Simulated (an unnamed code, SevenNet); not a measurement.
# Chalcopyrite AgGaSe2: equilibrium volume per atom by level of theory

No measured value is used here.

```json
[
 {"level (code)": "SevenNet-0 (SevenNet)", "value (Å³/atom)": "25.81"},
 {"level (code)": "LDA (unnamed code)", "value (Å³/atom)": "23.46"},
 {"level (code)": "BLYP (unnamed code)", "value (Å³/atom)": "27.50"},
 {"level (code)": "PBE (unnamed code)", "value (Å³/atom)": "[?]"},
 {"level (code)": "PBE-D3(BJ) (unnamed code)", "value (Å³/atom)": "[?]"},
 {"level (code)": "PBE-D4 (unnamed code)", "value (Å³/atom)": "24.54"},
 {"level (code)": "r²SCAN-D4 (unnamed code)", "value (Å³/atom)": "24.54"},
 {"level (code)": "r²SCAN+rVV10 (unnamed code)", "value (Å³/atom)": "24.47"}
]
```

Task: Complete the blanks.

Result: 
- PBE (unnamed code), value (Å³/atom): 25.73
- PBE-D3(BJ) (unnamed code), value (Å³/atom): 24.65

BLYP gives the largest cell of these levels, in the same chalcopyrite structure. Cutoffs differ between the levels. The unnamed code's density-functional and Hartree–Fock values are scalar-relativistic unless marked +SOC, with PAW data made under PBE.

Machine-learned potentials (SevenNet-0) are trained on DFT data, which may include these solids.
